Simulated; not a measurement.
Compare A (`C#CC(C)C`) with its isomer B (`C=C=C(C)C`).

Isolated molecules relaxed with PBE0-D4/def2-TZVP; ΔE leaves out vibrations. CBS: MP2 limit from def2 TZ/QZ plus the TZ coupled-cluster correction, frozen cores. Functionals use def2-TZVPP. B3LYP here is the variant with VWN-RPA as its local correlation; programs differ in this.

A:

```xyz
13

C    -0.649    0.079    2.424
C    -0.258   -0.146    1.311
C     0.208   -0.396   -0.048
C    -0.967   -0.445   -1.025
C     1.243    0.646   -0.469
H    -0.993    0.274    3.411
H     0.693   -1.380   -0.049
H    -0.610   -0.675   -2.032
H    -1.479    0.520   -1.054
H    -1.692   -1.205   -0.732
H     2.090    0.661    0.219
H     0.798    1.643   -0.482
H     1.615    0.423   -1.472
```

B:

```xyz
13

C    -2.264    0.715   -0.348
C    -1.036    0.327   -0.159
C     0.194   -0.061    0.030
C     0.997   -0.692   -1.071
C     0.874    0.102    1.358
H    -2.495    1.720   -0.688
H    -3.103    0.047   -0.172
H     1.900   -0.106   -1.269
H     0.423   -0.769   -1.994
H     1.324   -1.696   -0.779
H     1.773    0.719    1.255
H     1.196   -0.871    1.745
H     0.217    0.566    2.092
```

(1) Which isomer does CCSD(T)/CBS put lower? Give the gap. (An estimate is asked.)

(2) Give E(B) − E(A) in kJ/mol with MP2/def2-TZVPP, B3LYP-D4, LDA (SPW92), CCSD(T)/def2-SVP, PBE-D4, PBE0-D4, r2SCAN-D4. (An estimate is asked.)

(3) Does the order hold for the free energy at 298.15 K (harmonic terms from PBE0-D4)? (Estimate.)

Largest T1 diagnostic: 0.011.

Answers

(1) The program gave: B, by 8.8 kJ/mol.

(2) Computed: MP2/def2-TZVPP 2.5, B3LYP-D4 -28.1, LDA (SPW92) -36.9, CCSD(T)/def2-SVP -11.8, PBE-D4 -34.9, PBE0-D4 -28.1, r2SCAN-D4 -29.9. The order is the other way round with MP2/def2-TZVPP.

(3) The program gave: Yes: G(B) − G(A) = -9.8 kJ/mol.

From r2SCAN to r2SCAN0 (25 % exact exchange), in def2-TZVPP and without D4, E(B) − E(A) moves by +5.1 kJ/mol. At CCSD(T), def2-SVP lies −3.0 kJ/mol from the extrapolated value and def2-TZVPP −0.7 kJ/mol.

Wall times of runs on species here (13 atoms): PBE-D4/def2-TZVPP single point (2 runs), 2.6 to 2.7 s each; PBE0-D4/def2-TZVPP single point (2 runs), 2.8 to 2.9 s each; r2SCAN-D4/def2-TZVPP single point (2 runs), 4.7 to 4.9 s each; CCSD(T)/def2-SVP single point (2 runs), 6 to 6.5 s each; PBE0-D4/def2-TZVP vibrational analysis (2 runs), 2.7 to 2.8 min each; CCSD(T)/def2-TZVPP single point (2 runs), 3 to 3.2 min each. They ran on 4 threads of Arm Neoverse V1. The hosts were shared, and the program was a development build.
